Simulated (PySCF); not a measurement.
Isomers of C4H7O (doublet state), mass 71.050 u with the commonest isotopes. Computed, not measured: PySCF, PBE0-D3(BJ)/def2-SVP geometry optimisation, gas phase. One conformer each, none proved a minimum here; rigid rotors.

Question: Order these by rotational constant C, largest first.
A. `[CH3:1][O:2][C@H:3]1[CH:4][CH2:5]1` (doublet state) with C1–O2–C3–C4 87°
B. `[CH2:1]=[CH:2][O:3][CH:4][CH3:5]` (doublet state) with C1–C2–O3–C4 -179°, C2–O3–C4–C5 -173°
C. `[CH2:1][CH2:2][O:3][CH:4]=[CH2:5]` (doublet state) with H–C1–C2–O3 -177° and 4°, C1–C2–O3–C4 180°, C2–O3–C4–C5 0°
D. `[CH2:1]=[C:2][O:3][CH2:4][CH3:5]` (doublet state) with C1–C2–O3–C4 -3°, C2–O3–C4–C5 -178°
E. `[H]/[C:1]=[CH:2]\[CH2:3][CH2:4][OH:5]` (doublet state) with C1–C2–C3–C4 -100°, C2–C3–C4–O5 63°, C3–C4–O5–H -53°

Answer: A (3230 MHz), E (2949 MHz), C (2575 MHz), D (2487 MHz), B (2241 MHz).

Question: Order these by rotational constant B, largest first.
A. `[CH2:1]=[C:2][O:3][CH2:4][CH3:5]` (doublet state) with C1–C2–O3–C4 -3°, C2–O3–C4–C5 -178°
B. `[CH3:1][O:2][C@H:3]1[CH:4][CH2:5]1` (doublet state) with C1–O2–C3–C4 87°
C. `[H]/[C:1]=[CH:2]\[CH2:3][CH2:4][OH:5]` (doublet state) with C1–C2–C3–C4 -100°, C2–C3–C4–O5 63°, C3–C4–O5–H -53°
D. `[CH2:1]=[CH:2][O:3][CH:4][CH3:5]` (doublet state) with C1–C2–O3–C4 -179°, C2–O3–C4–C5 -173°
E. `[CH2:1][CH2:2][O:3][CH:4]=[CH2:5]` (doublet state) with H–C1–C2–O3 -177° and 4°, C1–C2–O3–C4 180°, C2–O3–C4–C5 0°

Answer: C (3675 MHz), B (3550 MHz), E (2968 MHz), A (2753 MHz), D (2391 MHz).

Question: Order these by rotational constant A, smallest first.
A. `[CH2:1]=[C:2][O:3][CH2:4][CH3:5]` (doublet state) with C1–C2–O3–C4 -3°, C2–O3–C4–C5 -178°
B. `[H]/[C:1]=[CH:2]\[CH2:3][CH2:4][OH:5]` (doublet state) with C1–C2–C3–C4 -100°, C2–C3–C4–O5 63°, C3–C4–O5–H -53°
C. `[CH2:1]=[CH:2][O:3][CH:4][CH3:5]` (doublet state) with C1–C2–O3–C4 -179°, C2–O3–C4–C5 -173°
D. `[CH3:1][O:2][C@H:3]1[CH:4][CH2:5]1` (doublet state) with C1–O2–C3–C4 87°
E. `[CH2:1][CH2:2][O:3][CH:4]=[CH2:5]` (doublet state) with H–C1–C2–O3 -177° and 4°, C1–C2–O3–C4 180°, C2–O3–C4–C5 0°

Answer: B (9183 MHz), D (14620 MHz), E (17362 MHz), A (19338 MHz), C (28451 MHz).

| SMILES | point group | Ia (u·Å²) | Ib (u·Å²) | Ic (u·Å²) | κ | μa (D) | μb (D) | μc (D) |
| --- | --- | --- | --- | --- | --- | --- | --- | --- |
| [CH2]COC=C | near Cs | 29.11 | 170.29 | 196.23 | -0.95 | 0.37 | 0.80 | 0.02 |
| [H]/[C]=C\CCO | C1 | 55.03 | 137.51 | 171.38 | -0.77 | 0.70 | 1.06 | 0.16 |
| C=[C]OCC | near Cs | 26.13 | 183.56 | 203.25 | -0.97 | 1.62 | 1.54 | 0.00 |
| [H]/[C]=C/OCC | Cs | 28.73 | 173.47 | 195.82 | -0.96 | 0.20 | 0.38 | 0.00 |
| C=CO[CH]C | – | 17.76 | 211.36 | 225.56 | -0.99 | 0.47 | 0.95 | 0.36 |
| CO[C@H]1[CH]C1 | C1 | 34.57 | 142.35 | 156.48 | -0.94 | 0.45 | 0.52 | 0.28 |

Cost: 6 timed runs behind this (PBE0-D3(BJ)/def2-SVP geometry optimisation; inputs of 12 atoms) took 29 s to 1.9 min of wall time each (median 46 s), on one thread (processor not recorded).
